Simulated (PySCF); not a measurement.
Geometries of 2 isomers of C4H8S, from PySCF, PBE0-D3(BJ)/def2-SVP geometry optimisation, gas phase. One conformer each, no zero-point energy, no frequencies.

Problem. Which isomer lies lower at this level?
A.
```xyz
13
angstrom
C      1.437   -0.088   -0.163
C     -0.072   -0.061   -0.189
C     -0.694    1.255    0.214
C     -0.796   -1.308    0.152
S     -0.856   -0.906   -1.614
H      1.804    0.130    0.855
H      1.822   -1.069   -0.474
H      1.853    0.673   -0.840
H     -1.790    1.206    0.164
H     -0.357    2.065   -0.450
H     -0.397    1.517    1.244
H     -0.207   -2.193    0.415
H     -1.748   -1.223    0.688
```
B.
```xyz
13
angstrom
C      2.956    0.387   -0.323
C      1.709   -0.091   -0.253
S      0.261    0.854   -0.526
C     -1.021   -0.412   -0.278
C     -2.391    0.207   -0.473
H      3.166    1.433   -0.565
H      3.807   -0.271   -0.138
H      1.532   -1.145   -0.008
H     -0.919   -0.825    0.738
H     -0.855   -1.229   -0.998
H     -2.565    1.023    0.244
H     -3.177   -0.550   -0.324
H     -2.503    0.617   -1.488
```

Solution. A. That is 2,2-dimethylthiirane, `CC1(C)CS1`, 13.4 kcal/mol below the other.

```tsv
SMILES	atoms numbered as above	E (Eh)	relative (kcal/mol)	relative (kJ/mol)	dipole (D)
CC1(C)CS1	[CH3:1][C:2]1([CH3:3])[CH2:4][S:5]1	-554.86142	0.0	0.0	2.05
C=CSCC	[CH2:1]=[CH:2][S:3][CH2:4][CH3:5]	-554.84010	13.4	56.0	1.73
```

As drawn, the lower has a three-membered ring, which the higher lacks; the higher has a C=C bond outside aromatic rings, which the lower lacks.

Of two timed runs behind this (PBE0-D3(BJ)/def2-SVP geometry optimisation; inputs of 13 atoms), the shorter took 21 s of wall time and the longer 36 s, on one thread (processor not recorded).
